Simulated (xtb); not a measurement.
# GFN2-xTB run of C2H8N2 (SMILES CN(C)N)

Wanted: a structure relaxation of C2H8N2. 

The results are computed with xtb 6.7.1 later snapshot.

### Step 1. The system as given

C2H8N2: 12 atoms, total charge 0, spin state singlet. SMILES: `CN(C)N`. All atoms were displaced at random from a relaxed shape. This is a higher conformer, about 14 kJ/mol above the lowest found by a separate search. The run starts from this shape.

Bond lengths: C1–N2 1.318 Å, N2–C3 1.477 Å, N2–N4 1.527 Å, C1–H5 1.068 Å, C1–H6 1.224 Å, C1–H7 1.074 Å, C3–H8 1.166 Å, C3–H9 1.111 Å, C3–H10 1.204 Å, N4–H11 0.973 Å, N4–H12 0.942 Å. Some angles: C1–N2–C3 116.1°, C1–N2–N4 112.0°, C3–N2–N4 108.3°, N2–C1–H5 112.3°, N2–C1–H6 112.0°, N2–C1–H7 109.3°, N2–C3–H8 107.0°, N2–C3–H9 107.3°, N2–C3–H10 111.5°, N2–N4–H11 107.7°.

### Step 2. A structure relaxation at GFN2-xTB

xcontrol

```
$opt
   hessian=old
$end
```

start.xyz

```xyz
12

C     -0.50108     1.02033    -0.64172
N      0.21194    -0.05148    -0.35703
C      0.98078    -0.00563     0.90370
N     -0.63748    -1.32048    -0.35456
H     -1.11049     0.88295    -1.50817
H     -1.34081     1.25465     0.21672
H      0.11748     1.89390    -0.54845
H      1.66272     0.93884     0.85302
H      1.51778    -0.97368     0.99825
H      0.25680     0.12273     1.85716
H     -1.13768    -1.34430    -1.18923
H     -0.09238    -2.05601    -0.13451
```

On the command line:

```sh
xtb start.xyz -o normal --gfn 2 -I xcontrol -c 0 > xtb.out
```

The program printed:

```text
* xtb version 6.7.1
[...]
          :  # basis functions                  24          :
[...]
          :  # electrons                        26          :
[...]
          :  Hamiltonian                  GFN2-xTB          :
[...]
          :  net charge                          0          :
          :  unpaired electrons                  0          :
[...]
   *** convergence criteria satisfied after 9 iterations ***
[...]
   *** GEOMETRY OPTIMIZATION CONVERGED AFTER 8 ITERATIONS ***
[...]
   *** convergence criteria satisfied after 3 iterations ***
[...]
         ::                     SUMMARY                     ::
         :::::::::::::::::::::::::::::::::::::::::::::::::::::
         :: total energy             -14.156238518517 Eh    ::
         :: gradient norm              0.000377700155 Eh/a0 ::
         :: HOMO-LUMO gap              8.171348532681 eV    ::
         ::.................................................::
         :: SCC energy               -14.318239856276 Eh    ::
         :: -> isotropic ES            0.014080128635 Eh    ::
         :: -> anisotropic ES          0.000349055896 Eh    ::
         :: -> anisotropic XC          0.018942024339 Eh    ::
         :: -> dispersion             -0.005301361159 Eh    ::
         :: repulsion energy           0.162001337759 Eh    ::
         :: add. restraining           0.000000000000 Eh    ::
         :: total charge               0.000000000000 e     ::
         :::::::::::::::::::::::::::::::::::::::::::::::::::::
[...]
        13        2.0000           -0.3296397              -8.9700 (HOMO)
        14                         -0.0293481              -0.7986 (LUMO)
[...]
     #   Z          covCN         q      C6AA      α(0)
     1   6          3.710    -0.031    21.268     6.591
     2   7          2.788    -0.132    23.851     7.253
     3   6          3.710    -0.031    21.266     6.591
     4   7          2.715    -0.298    27.680     7.814
     5   1          0.925     0.039     2.469     2.457
     6   1          0.923     0.027     2.628     2.535
     7   1          0.925     0.040     2.447     2.446
     8   1          0.925     0.040     2.446     2.446
     9   1          0.925     0.038     2.472     2.459
    10   1          0.924     0.027     2.630     2.536
    11   1          0.860     0.140     1.468     1.898
    12   1          0.860     0.140     1.469     1.898
[...]
     #   Z sym  total        # sym  WBO       # sym  WBO       # sym  WBO
 ---------------------------------------------------------------------------
     1   6      3.986 --     2      1.017     5      0.982     7      0.981
                             6      0.975
     2   7      3.064 --     3      1.017     1      1.017     4      0.989
     3   6      3.986 --     2      1.017     9      0.982     8      0.981
                            10      0.975
     4   7      2.967 --     2      0.989    11      0.966    12      0.966
     5   1      0.999 --     1      0.982
     6   1      0.999 --     1      0.975
     7   1      0.998 --     1      0.981
     8   1      0.998 --     3      0.981
     9   1      0.999 --     3      0.982
    10   1      0.999 --     3      0.975
    11   1      0.980 --     4      0.966
[...]
molecular dipole:
                 x           y           z       tot (Debye)
 q only:        0.095       0.052      -0.057
   full:        0.121       0.010      -0.108       0.414
molecular quadrupole (traceless):
[...]
          | TOTAL ENERGY              -14.156238518517 Eh   |
          | GRADIENT NORM               0.000377700155 Eh/α |
          | HOMO-LUMO GAP               8.171348532681 eV   |
           -------------------------------------------------
[...]
```

Standard error:

```text
normal termination of xtb
```

It also wrote xtbopt.xyz:

```text
12
 energy: -14.156238518517 gnorm: 0.000377700155 xtb: 6.7.1
C           -0.57242042028614        1.06678679451558       -0.57931755504994
N            0.23608795318563       -0.11509940499917       -0.34683762079637
C            0.95389301294861       -0.01925214654659        0.90996649037242
N           -0.66521769513141       -1.26750062226205       -0.26571645952844
H           -1.08678347948998        0.95930160217665       -1.53398714368291
H           -1.31911360325470        1.22932764283670        0.20907044478740
H            0.08865159365297        1.92960989765975       -0.63228365610172
H            1.62205357450612        0.83789248473558        0.85857436155364
H            1.55083066962340       -0.92090402762193        1.04500991806323
H            0.28344338299969        0.09407101781610        1.77197225991034
H           -1.09805282047356       -1.34807737337699       -1.18455079867753
H           -0.06579216828065       -2.08433586493364       -0.15672024085014
```

Run time: 0.038 s. Hardware: 1 thread of Arm Neoverse V2, shared host.

Steps, from the record of the run:

```
step  energy from the first frame kept (eV)
   0                                 0.0000
   1                                -0.8715
   2                                -1.0858
   3                                -1.1043
   4                                -1.1100
   5                                -1.1107
   6                                -1.1108
   7                                -1.1109
```

After the run. Bond lengths: C1–N2 1.451 Å, N2–C3 1.451 Å, N2–N4 1.465 Å, C1–H5 1.090 Å, C1–H6 1.098 Å, C1–H7 1.088 Å, C3–H8 1.088 Å, C3–H9 1.090 Å, C3–H10 1.098 Å, N4–H11 1.019 Å, N4–H12 1.019 Å. Some angles: C1–N2–C3 111.2°, C1–N2–N4 107.9°, C3–N2–N4 108.0°, N2–C1–H5 108.8°, N2–C1–H6 112.6°, N2–C1–H7 108.4°, N2–C3–H8 108.4°, N2–C3–H9 108.9°, N2–C3–H10 112.6°, N2–N4–H11 105.9°.

### Step 3. Results

Level: GFN2-xTB.

```
                      quantity          value
       total energy at the end   -14.15624 Eh
                 dipole moment         0.41 D
                   HOMO energy       -8.97 eV
                   LUMO energy       -0.80 eV
                 HOMO–LUMO gap        8.17 eV
             dispersion energy  -13.92 kJ/mol
mean polarisability (D4 model)     46.9 bohr³
```

What this shows: At the final geometry: Bond lengths: C1–N2 1.451 Å, N2–C3 1.451 Å, N2–N4 1.465 Å, C1–H5 1.090 Å, C1–H6 1.098 Å, C1–H7 1.088 Å, C3–H8 1.088 Å, C3–H9 1.090 Å, C3–H10 1.098 Å, N4–H11 1.019 Å, N4–H12 1.019 Å. Some angles: C1–N2–C3 111.2°, C1–N2–N4 107.9°, C3–N2–N4 108.0°, N2–C1–H5 108.8°, N2–C1–H6 112.6°, N2–C1–H7 108.4°, N2–C3–H8 108.4°, N2–C3–H9 108.9°, N2–C3–H10 112.6°, N2–N4–H11 105.9°. The optimisation took 8 steps and changed the energy by -1.111 eV. Mulliken charges run from -0.30 on N4 to +0.14 on H11.
